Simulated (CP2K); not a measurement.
# C2H3F2S− (SMILES FC(F)C[S-]), step by step

Wanted: a structure relaxation (AM1), then a short trajectory (AM1) of C2H3F2S−. 

The calculation is run with CP2K 2026.2.

2 further runs of the same task are left out: 2 set aside as unsound or not needed.

**1. The system as given**

C2H3F2S−: 8 atoms, total charge -1, spin state singlet. SMILES: `FC(F)C[S-]`. Geometry: relaxed at GFN2-xTB. This is one conformer, not always the lowest. The run starts from this shape.

Bond lengths: F1–C2 1.361 Å, C2–F3 1.386 Å, C2–C4 1.510 Å, C4–S5 1.804 Å, C2–H6 1.098 Å, C4–H7 1.097 Å, C4–H8 1.096 Å. Some angles: F1–C2–F3 103.5°, F1–C2–C4 113.2°, F3–C2–C4 112.5°, C2–C4–S5 109.5°, F1–C2–H6 107.9°, F3–C2–H6 107.0°, C4–C2–H6 112.1°, C2–C4–H7 107.8°, C2–C4–H8 109.6°, S5–C4–H7 109.7°.

**2. A geometry optimisation at AM1 (run 1)**

Contents of calc.inp:

```
&GLOBAL
    PROJECT_NAME calc
    RUN_TYPE GEO_OPT
    PRINT_LEVEL LOW
&END GLOBAL
&FORCE_EVAL
    METHOD QUICKSTEP
    &DFT
        CHARGE -1
        &QS
            METHOD AM1
            EPS_DEFAULT 1.0E-10
            &SE
                &COULOMB
                    CUTOFF [angstrom] 50
                    RC_RANGE [angstrom] 0
                &END COULOMB
                &EXCHANGE
                    CUTOFF [angstrom] 50
                    RC_RANGE [angstrom] 0
                &END EXCHANGE
            &END SE
        &END QS
        &POISSON
            PERIODIC NONE
            POISSON_SOLVER ANALYTIC
        &END POISSON
        &SCF
            SCF_GUESS ATOMIC
            EPS_SCF 1.0E-07
            MAX_SCF 100
            ADDED_MOS 4
            &DIAGONALIZATION
                ALGORITHM STANDARD
            &END DIAGONALIZATION
            &MIXING
                METHOD DIRECT_P_MIXING
                ALPHA 0.4
            &END MIXING
        &END SCF
        &PRINT
            &MOMENTS
                PERIODIC F
                REFERENCE COM
                MAX_MOMENT 1
            &END MOMENTS
            &MULLIKEN OFF
            &END MULLIKEN
            &HIRSHFELD OFF
            &END HIRSHFELD
        &END PRINT
    &END DFT
    &SUBSYS
        &CELL
            ABC 12.5 12.5 13.1
            PERIODIC NONE
        &END CELL
        &COORD
            F      5.745985     5.802190     8.119750
            C      6.554885     5.978000     7.039620
            F      7.518285     4.992700     7.192090
            C      5.822415     5.871350     5.723720
            S      5.256375     7.507300     5.215090
            H      7.063045     6.945010     7.152180
            H      6.524765     5.474610     4.980250
            H      4.981715     5.176040     5.825850
        &END COORD
    &END SUBSYS
&END FORCE_EVAL
&MOTION
    &GEO_OPT
        OPTIMIZER LBFGS
        MAX_ITER 100
        MAX_FORCE 4.5E-04
        RMS_FORCE 3.0E-04
    &END GEO_OPT
    &PRINT
        &TRAJECTORY
            &EACH
                GEO_OPT 1
            &END EACH
        &END TRAJECTORY
        &FORCES ON
            &EACH
                GEO_OPT 1
            &END EACH
        &END FORCES
        &RESTART OFF
        &END RESTART
        &RESTART_HISTORY OFF
        &END RESTART_HISTORY
    &END PRINT
&END MOTION
```

Command:

```console
OMP_NUM_THREADS=1 cp2k.psmp calc.inp > calc.out
```

Output:

```text
CP2K| version string:                                       CP2K version 2026.2
 CP2K| Input file name                                                  calc.inp

 GLOBAL| Basis set file name                                           BASIS_SET
 GLOBAL| Potential file name                                           POTENTIAL
 GLOBAL| Coordinate file name                                      __STD_INPUT__
 GLOBAL| Method name                                                        CP2K
 GLOBAL| Project name                                                       calc
 GLOBAL| Run type                                                        GEO_OPT
 GLOBAL| FFT library                                                       FFTW3
 GLOBAL| Diagonalization library                                       ScaLAPACK
 GLOBAL| Global print level                                                  LOW
 GLOBAL| Total number of message passing processes                             1
 GLOBAL| Number of threads for this process                                    1
 GLOBAL| CPU model name                                 Intel(R) Xeon(R) 6975P-C

 GENERATE|  Preliminary Number of Bonds generated:                             0
 GENERATE|  Achieved consistency in connectivity generation.

                                   2008 - 2015

 SEMIEMPIRICAL|                             Coulomb Integral cutoff/taper values
 SEMIEMPIRICAL| Cutoff [a.u.]                                             94.486
 SEMIEMPIRICAL| Taper  [a.u.]                                             94.486
 SEMIEMPIRICAL| Range  [a.u.]                                              0.000

 SEMIEMPIRICAL|                            Exchange Integral cutoff/taper values
 SEMIEMPIRICAL| Cutoff [a.u.]                                             94.486
 SEMIEMPIRICAL| Taper  [a.u.]                                             94.486
 SEMIEMPIRICAL| Range  [a.u.]                                              0.000

 TOTAL NUMBERS AND MAXIMUM NUMBERS

  Total number of            - Atomic kinds:                                   4
                             - Atoms:                                          8
                             - Shell sets:                                    13
                             - Shells:                                        13
                             - Primitive Cartesian functions:                 78
                             - Cartesian basis functions:                     23
                             - Spherical basis functions:                     23

  Maximum angular momentum of the orbital basis functions:                     1

 SCF PARAMETERS         Density guess:                                    ATOMIC
                        --------------------------------------------------------
                        max_scf:                                             100
                        max_scf_history:                                       0
                        max_diis:                                              4
                        --------------------------------------------------------
                        eps_scf:                                        1.00E-07
                        eps_scf_history:                                0.00E+00
                        eps_diis:                                       1.00E-01
                        eps_eigval:                                     1.00E-05
                        --------------------------------------------------------
                        level_shift [a.u.]:                             0.000000
                        added MOs                                         4    0
                        --------------------------------------------------------
                        Mixing method:                           DIRECT_P_MIXING
                        --------------------------------------------------------
                        No outer SCF

 *******************************************************************************
 ***                     STARTING GEOMETRY OPTIMIZATION                      ***
 ***                                 L-BFGS                                  ***
 *******************************************************************************

 L-BFGS| RUNNING THE L-BFGS-B CODE
 L-BFGS| Machine precision = 2.220D-16

 L-BFGS| N =           24    M =            5
 L-BFGS| This problem is unconstrained.

 L-BFGS| At X0         0 variables are exactly at the bounds

 --------------------------
 OPTIMIZATION STEP:      1
 --------------------------

 Extrapolation method: initial_guess

 Number of electrons:                                                         32
 Number of occupied orbitals:                                                 16
 Number of molecular orbitals:                                                20

 Number of orbital functions:                                                 23
 Number of independent orbital functions:                                     23

 SCF WAVEFUNCTION OPTIMIZATION

[... 34 lines left out ...]
 SE_DIPOLE| Moment [Debye]         -3.36130243       4.74623852      -4.14500549
[... 104 lines left out ...]
  Heat of formation [kcal/mol]:                              -134.35903588290412
[... 32 lines left out ...]
 OPT| RMS gradient is converged                                               NO
[... 72 lines left out ...]
 OPT| RMS step size is converged                                              NO
[... 68 lines left out ...]
 OPT| Total energy [hartree]                                      -53.8047199425
[... 68 lines left out ...]
 SE_DIPOLE| Dipole type                                             non-periodic
[... 49 lines left out ...]
  Step     Update method      Time    Convergence         Total energy    Change
[... 53 lines left out ...]
 OPT| Convergence limit for maximum gradient                        0.0004500000
[... 71 lines left out ...]
 OPT| Convergence limit for maximum step size                       0.0030000000
[... 59 lines left out ...]
 SE_DIPOLE| Moment [a.u.]          -1.28066347       1.72308941      -1.57453694
[... 61 lines left out ...]
  *** SCF run converged in    10 steps ***
[... 38 lines left out ...]
 OPT| Maximum gradient is converged                                           NO
[... 66 lines left out ...]
 OPT| Maximum step size is converged                                         YES
[... 60 lines left out ...]
 SE_DIPOLE| Moment [Debye]         -3.24317462       4.41106006      -4.01477947
[... 68 lines left out ...]
  Total energy [eV]:                                        -1464.11369902085926
[... 34 lines left out ...]
 OPT| Convergence limit for RMS gradient                            0.0003000000
[... 68 lines left out ...]
 OPT| Convergence limit for RMS step size                           0.0015000000
[... 60 lines left out ...]
 SE_DIPOLE| Derivative [a.u.]       0.00000000       0.00000000       0.00000000
[... 69 lines left out ...]
  Heat of formation [kcal/mol]:                              -135.31342197067343
[... 32 lines left out ...]
 OPT| RMS gradient is converged                                               NO
[... 67 lines left out ...]
 OPT| RMS step size is converged                                              NO
[... 66 lines left out ...]
 OPT| Total energy [hartree]                                      -53.8055774982
[... 65 lines left out ...]
 SE_DIPOLE| Dipole type                                             non-periodic
[... 49 lines left out ...]
  Step     Update method      Time    Convergence         Total energy    Change
[... 51 lines left out ...]
 OPT| Convergence limit for maximum gradient                        0.0004500000
[... 67 lines left out ...]
 OPT| Convergence limit for maximum step size                       0.0030000000
[... 59 lines left out ...]
 SE_DIPOLE| Moment [a.u.]          -0.95515544       1.74642003      -1.71154859
[... 64 lines left out ...]
  *** SCF run converged in    13 steps ***
[... 38 lines left out ...]
 OPT| Maximum gradient is converged                                           NO
[... 91 lines left out ...]
  Total energy [eV]:                                        -1464.13359892157769
[... 34 lines left out ...]
 OPT| Convergence limit for RMS gradient                            0.0003000000
[... 68 lines left out ...]
 OPT| Convergence limit for RMS step size                           0.0015000000
[... 56 lines left out ...]
 SE_DIPOLE| Derivative [a.u.]       0.00000000       0.00000000       0.00000000
[... 73 lines left out ...]
  Heat of formation [kcal/mol]:                              -135.68265499002774
[... 32 lines left out ...]
 OPT| RMS gradient is converged                                               NO
[... 66 lines left out ...]
 OPT| RMS step size is converged                                              NO
[... 64 lines left out ...]
 OPT| Total energy [hartree]                                      -53.8059828949
[... 61 lines left out ...]
 SE_DIPOLE| Dipole type                                             non-periodic
[... 49 lines left out ...]
  Step     Update method      Time    Convergence         Total energy    Change
[... 50 lines left out ...]
 OPT| Convergence limit for maximum gradient                        0.0004500000
[... 66 lines left out ...]
 OPT| Convergence limit for maximum step size                       0.0030000000
[... 57 lines left out ...]
 SE_DIPOLE| Moment [a.u.]          -0.82628390       1.72918642      -1.81209397
[... 61 lines left out ...]
  *** SCF run converged in    10 steps ***
[... 6 lines left out ...]
  Total energy [eV]:                                        -1464.13557536773214

  Atomic reference energy [eV]:                              1458.25095153461962
  Heat of formation [kcal/mol]:                              -135.70266012791808

 SE_DIPOLE| Dipole type                                             non-periodic
 SE_DIPOLE| Moment [a.u.]          -0.82542320       1.72927386      -1.81240264
 SE_DIPOLE| Moment [Debye]         -2.09801631       4.39537531      -4.60666759
 SE_DIPOLE| Derivative [a.u.]       0.00000000       0.00000000       0.00000000

 ENERGY| Total FORCE_EVAL ( QS ) energy [hartree]            -53.805994692730941

 L-BFGS| At iterate   32    f= -5.38060D+01    |proj g|=  2.42517D-04

 OPT| **************************************************************************
 OPT| Step number                                                             32
 OPT| Optimization method                                                  LBFGS
 OPT| Total energy [hartree]                                      -53.8059946927
 OPT| Effective energy change [hartree]                            -0.0000005674
 OPT| Decrease in energy                                                     YES
 OPT| Used time [s]                                                        0.015
 OPT|
 OPT| Maximum step size                                             0.0009461404
 OPT| Convergence limit for maximum step size                       0.0030000000
 OPT| Maximum step size is converged                                         YES
 OPT|
 OPT| RMS step size                                                 0.0004363384
 OPT| Convergence limit for RMS step size                           0.0015000000
 OPT| RMS step size is converged                                             YES
 OPT|
 OPT| Maximum gradient                                              0.0002425168
 OPT| Convergence limit for maximum gradient                        0.0004500000
 OPT| Maximum gradient is converged                                          YES
 OPT|
 OPT| RMS gradient                                                  0.0001073077
 OPT| Convergence limit for RMS gradient                            0.0003000000
 OPT| RMS gradient is converged                                              YES
 OPT| **************************************************************************
 OPT| Estimated peak process memory after this step [MiB]                    188

 *******************************************************************************
 ***                    GEOMETRY OPTIMIZATION COMPLETED                      ***
 *******************************************************************************

 write_final_structure: Optimization converged, writing XYZ file gladly:
  calc-FINAL-1_32.xyz

 write_final_structure: Optimization converged, writing CIF file gladly:
  calc-FINAL-1_32.cif

 write_final_structure: Done!

                    Reevaluating energy at the minimum

 Extrapolation method: ASPC

 Number of electrons:                                                         32
 Number of occupied orbitals:                                                 16
 Number of molecular orbitals:                                                20

 Number of orbital functions:                                                 23
 Number of independent orbital functions:                                     23

 SCF WAVEFUNCTION OPTIMIZATION

  Step     Update method      Time    Convergence         Total energy    Change
  ------------------------------------------------------------------------------
     1 P_Mix/Diag. 0.40E+00    0.0     0.00081606       -53.8059904459 -5.38E+01
     2 P_Mix/Diag. 0.40E+00    0.0     0.00060924       -53.8059917707 -1.32E-06
     3 DIIS/Diag.  0.60E-04    0.0     0.00069928       -53.8059927349 -9.64E-07
     4 DIIS/Diag.  0.24E-04    0.0     0.00003809       -53.8059946846 -1.95E-06
     5 DIIS/Diag.  0.39E-04    0.0     0.00002590       -53.8059946720  1.26E-08
     6 DIIS/Diag.  0.29E-04    0.0     0.00007910       -53.8059946811 -9.09E-09
     7 DIIS/Diag.  0.42E-06    0.0     0.00000100       -53.8059946927 -1.17E-08
     8 DIIS/Diag.  0.14E-06    0.0     0.00000039       -53.8059946927 -3.40E-12
     9 DIIS/Diag.  0.64E-07    0.0     0.00000021       -53.8059946927 -5.76E-13
    10 DIIS/Diag.  0.22E-07    0.0     0.00000003       -53.8059946927 -1.35E-13

  *** SCF run converged in    10 steps ***

  Core-core repulsion energy [eV]:                           2349.19021487797045
  Core Hamiltonian energy [eV]:                             -2451.70489808716457
  Two-electron integral energy [eV]:                        -2723.24178431707878
  Electronic energy [eV]:                                   -3813.32579024570396

  Total energy [eV]:                                        -1464.13557536773351

  Atomic reference energy [eV]:                              1458.25095153461962
  Heat of formation [kcal/mol]:                              -135.70266012794929

 SE_DIPOLE| Dipole type                                             non-periodic
 SE_DIPOLE| Moment [a.u.]          -0.82542303       1.72927391      -1.81240284
 SE_DIPOLE| Moment [Debye]         -2.09801587       4.39537543      -4.60666808
 SE_DIPOLE| Derivative [a.u.]       0.00000000       0.00000000       0.00000000

 ENERGY| Total FORCE_EVAL ( QS ) energy [hartree]            -53.805994692730977

 MEMORY| Estimated peak process memory [MiB]                                 188

 -------------------------------------------------------------------------------
 -                                                                             -
 -                                T I M I N G                                  -
 -                                                                             -
 -------------------------------------------------------------------------------
 SUBROUTINE                       CALLS  ASD         SELF TIME        TOTAL TIME
                                MAXIMUM       AVERAGE  MAXIMUM  AVERAGE  MAXIMUM
 CP2K                                 1  1.0    0.007    0.007    0.943    0.943
 cp_geo_opt                           1  2.0    0.000    0.000    0.931    0.931
 geoopt_lbfgs                         1  3.0    0.001    0.001    0.931    0.931
 cp_eval_at                          36  5.0    0.005    0.005    0.918    0.918
 cp_opt_gopt_step                    32  4.0    0.005    0.005    0.916    0.916
 qs_forces                           35  6.0    0.003    0.003    0.898    0.898
 qs_energies                         36  6.9    0.002    0.002    0.851    0.851
 scf_env_do_scf                      36  7.9    0.001    0.001    0.771    0.771
 scf_env_do_scf_inner_loop          453  9.0    0.022    0.022    0.770    0.770
 qs_scf_new_mos                     453 10.0    0.004    0.004    0.564    0.564
 calculate_dm_sparse                488 11.0    0.002    0.002    0.340    0.340
 cp_dbcsr_plus_fm_fm_t              488 12.0    0.005    0.005    0.337    0.337
 dbcsr_multiply_generic             488 13.0    0.014    0.014    0.249    0.249
 rebuild_ks_matrix                  488 10.7    0.001    0.001    0.162    0.162
 build_se_fock_matrix               488 11.7    0.004    0.004    0.161    0.161
 -------------------------------------------------------------------------------

 -------------------------------------------------------------------------------
```

It took 1.9 s on 1 thread of Intel Xeon 6975P-C (Granite Rapids), shared host; peak memory 0.18 GiB.

The path in brief:

| step | energy from the first frame kept (eV) | largest force (eV/Å) |
| --- | --- | --- |
| 1 | 0.0000 | 1.1024 |
| 3 | -0.0236 | 0.2994 |
| 5 | -0.0331 | 0.0703 |
| 7 | -0.0342 | 0.2056 |
| 9 | -0.0349 | 0.0470 |
| 11 | -0.0364 | 0.1522 |
| 13 | -0.0397 | 0.1286 |
| 15 | -0.0444 | 0.1520 |
| 17 | -0.0500 | 0.2411 |
| 19 | -0.0530 | 0.0991 |
| 21 | -0.0557 | 0.1422 |
| 23 | -0.0567 | 0.0498 |
| 25 | -0.0574 | 0.0717 |
| 27 | -0.0579 | 0.0444 |
| 29 | -0.0581 | 0.0299 |
| 31 | -0.0582 | 0.0204 |
| 33 | -0.0583 | 0.0150 |

After the run. Bond lengths: F1–C2 1.385 Å, C2–F3 1.385 Å, C2–C4 1.547 Å, C4–S5 1.730 Å, C2–H6 1.134 Å, C4–H7 1.117 Å, C4–H8 1.117 Å. Some angles: F1–C2–F3 100.7°, F1–C2–C4 113.5°, F3–C2–C4 113.5°, C2–C4–S5 109.6°, F1–C2–H6 109.9°, F3–C2–H6 110.1°, C4–C2–H6 108.9°, C2–C4–H7 108.2°, C2–C4–H8 108.3°, S5–C4–H7 111.3°.

(Part 1 of 2 ends here.)
